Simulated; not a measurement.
Saddle point of C2H4O3, singlet (C₂H₄O₃ (COC(=O)O) → C₂H₄O₃ (COC(=O)O); bonds formed: H1–O6; bonds broken: H1–O2), PBE0-D4/def2-TZVP structure:

H1  (-0.922, -1.481, -1.514)
O2  (0.148, -1.258, -0.841)
C3  (-0.714, -0.351, -0.594)
O4  (-0.546, 0.652, 0.214)
C5  (0.726, 0.723, 0.870)
O6  (-1.782, -0.543, -1.243)
H7  (1.523, 0.820, 0.134)
H8  (0.888, -0.169, 1.474)
H9  (0.678, 1.608, 1.500)
(Å)

Energies are electronic, without zero-point energy. Barriers and step energies count from the start structure reached by relaxing down the imaginary mode; all methods use the PBE0-D4 structures, on which another method's saddle can fall below an end. Program: an electronic-structure code. Basis: def2-TZVPP, with def2-QZVPP for the basis limit. Cores are frozen in the correlated methods. B3LYP uses VWN-RPA correlation. Extrapolation: Hartree–Fock as exp(−7.88 √X), correlation as X^−2.97.

```json
{"method": "SPW92", "barrier (kcal/mol)": "26.50", "step energy (kcal/mol)": "-2.99"}
{"method": "PBE-D4", "barrier (kcal/mol)": "29.62", "step energy (kcal/mol)": "-2.91"}
{"method": "BLYP-D4", "barrier (kcal/mol)": "32.29", "step energy (kcal/mol)": "-2.80"}
{"method": "r2SCAN-D4", "barrier (kcal/mol)": "32.63", "step energy (kcal/mol)": "-3.15"}
{"method": "B97M-V", "barrier (kcal/mol)": "35.75", "step energy (kcal/mol)": "-3.19"}
{"method": "PBE0-D4", "barrier (kcal/mol)": "?", "step energy (kcal/mol)": "-3.28"}
{"method": "B3LYP-D4", "barrier (kcal/mol)": "35.02", "step energy (kcal/mol)": "-3.11"}
{"method": "r2SCAN0-D4", "barrier (kcal/mol)": "35.11", "step energy (kcal/mol)": "-3.40"}
{"method": "BHLYP-D4", "barrier (kcal/mol)": "39.37", "step energy (kcal/mol)": "-3.45"}
{"method": "CAM-B3LYP-D4", "barrier (kcal/mol)": "35.24", "step energy (kcal/mol)": "-3.28"}
{"method": "wB97X-V", "barrier (kcal/mol)": "?", "step energy (kcal/mol)": "-3.39"}
{"method": "wB97M-V", "barrier (kcal/mol)": "34.45", "step energy (kcal/mol)": "-3.37"}
{"method": "B2PLYP", "barrier (kcal/mol)": "34.58", "step energy (kcal/mol)": "-3.32"}
{"method": "PBE-QIDH", "barrier (kcal/mol)": "?", "step energy (kcal/mol)": "-3.56"}
{"method": "RPA on PBE", "barrier (kcal/mol)": "33.67", "step energy (kcal/mol)": "-3.52"}
{"method": "HF", "barrier (kcal/mol)": "46.48", "step energy (kcal/mol)": "-3.90"}
{"method": "MP2", "barrier (kcal/mol)": "33.13", "step energy (kcal/mol)": "-3.57"}
{"method": "CCSD", "barrier (kcal/mol)": "37.09", "step energy (kcal/mol)": "-3.61"}
{"method": "CCSD(T)", "barrier (kcal/mol)": "34.87", "step energy (kcal/mol)": "-3.53"}
```

(1) Fill in the withheld barriers. (An estimate is asked for; the value comes from the calculation.)

No T1 diagnostic of these runs exceeds 0.016.

Results:

(1) By the calculation: PBE-QIDH 34.62; PBE0-D4 33.34; wB97X-V 34.83 kcal/mol. Each is the energy of the saddle less that of the start structure, by the same method.

For comparison, the barrier by CCSD(T) at an estimated basis limit (MP2 extrapolated from triple and quadruple zeta, plus CCSD(T) − MP2 in triple zeta) is 34.99 kcal/mol.

For scale, one of the runs: CCSD(T)/def2-TZVPP, 211 basis functions (an equivalent command: `dft run in.yaml --threads 4`). Hardware: 4 CPU threads, shared host. Wall time 93 s; peak host memory 3.3 GiB.
